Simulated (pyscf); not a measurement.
This saddle point was located with ωB97X-D3(BJ)/def2-SVP in PySCF.

```xyz
8

O     -0.4560     2.0113     0.2513
Si     0.0398     0.5878    -0.0171
H      1.0238    -0.0949     1.2381
H      0.8399     0.0828    -1.1624
N     -0.9575    -0.8715     0.4661
H      0.2584    -0.7500     1.1408
H     -1.1966    -1.5954    -0.2106
H     -1.7482    -0.6757     1.0811
```
Charge 0, spin multiplicity 1.

Surface: singlet, charge 0. Lowest wavenumbers (cm⁻¹): 1460i, 253, 331, 558, 674.

What reaction is this the transition state of?

O=SiH₂ (SMILES O=[SiH2]) + NH₃ (SMILES N) <-> H₂N–SiH=O (SMILES N[SiH]=O) + H₂ (SMILES [H][H]), a four-centre exchange read from left to right: H–Si, H–N broken and N–Si, H–H formed. At ωB97M-D3(BJ)/def2-TZVP it lies +0.40 eV from the left side and +1.32 eV from the right (each side as separated species at their lowest minima found). On the reactant side the descent ends in an adduct with a N–Si contact, 1.38 eV under the separated species and 1.75 eV under the saddle at ωB97X-D3(BJ)/def2-TZVP. What is counted as formed (N–Si) is already present as a longer contact in the reactant adduct; forming that adduct is a step of its own. At the saddle there is also a short H–Si contact that neither side keeps. The same reactants have a lower exit, to H₂N–SiH₂–OH (barrier -0.85 eV at ωB97M-D3(BJ)/def2-TZVP, against +0.40 eV here). H₂N–SiH=O lies 0.32 eV over its isomer H₂N–Si:–OH [singlet] (electronic energy, ωB97M-D3(BJ)/def2-TZVP). This is the saddle that the search found; another between the same sides may lie lower.
